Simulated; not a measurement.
Program: an electronic-structure code.

Input file:

```yaml
crystal:
  periodic: [false, false, false]
  atoms:
    - { symbol: C, position_ang: [-0.085598, -2.17456, -0.378099] }
    - { symbol: C, position_ang: [0.978606, -1.111693, -0.037227] }
    - { symbol: C, position_ang: [0.366907, 0.207285, 0.532506] }
    - { symbol: O, position_ang: [1.364585, 1.043365, 1.156866] }
    - { symbol: "N", position_ang: [-0.273865, 0.985968, -0.580294] }
    - { symbol: C, position_ang: [-1.141192, 2.064923, -0.018742] }
    - { symbol: H, position_ang: [0.394363, -3.094944, -0.715815] }
    - { symbol: H, position_ang: [-0.750342, -1.831115, -1.173335] }
    - { symbol: H, position_ang: [-0.691819, -2.406917, 0.500076] }
    - { symbol: H, position_ang: [1.566145, -0.870361, -0.92842] }
    - { symbol: H, position_ang: [1.663176, -1.511097, 0.717394] }
    - { symbol: H, position_ang: [-0.348993, -0.047407, 1.340149] }
    - { symbol: H, position_ang: [1.891214, 1.36272, 0.357436] }
    - { symbol: H, position_ang: [-0.902352, 0.327621, -1.092961] }
    - { symbol: H, position_ang: [-1.578827, 2.638504, -0.841738] }
    - { symbol: H, position_ang: [-1.953666, 1.685563, 0.618448] }
    - { symbol: H, position_ang: [-0.517243, 2.731945, 0.583957] }
basis:
  gaussian: { orbitals: STO-3G }
hamiltonian:
  xc: { name: BHLYP }
  dispersion: d4
md:
  timestep: 0.5
  n_steps: 25
  ensemble: nvt_langevin
  initial_velocities: maxwell_boltzmann
  seed: 682578
  friction: 0.005
scf:
  lower_state_search: "off"
```

Run as:

```bash
$ dft run input.yaml --threads 1 --pin off --max-ram 2048MiB --backend cpu --events-out ev --progress --plain --runs-dir out
```

**Question.** What does the program answer?

**Answer.** The input was rejected before any iteration.

```
Error: invalid value for `md.temperature`: is required — the nvt_* ensembles, npt_langevin and the maxwell_boltzmann velocity draw need a target temperature in K
```

The BHLYP-D4/STO-3G dynamics run behind this (17 atoms in its input) lasted 0.03 s of wall time on one thread of Arm Neoverse V1. The host was shared, so the time is rough. The program was a development build.
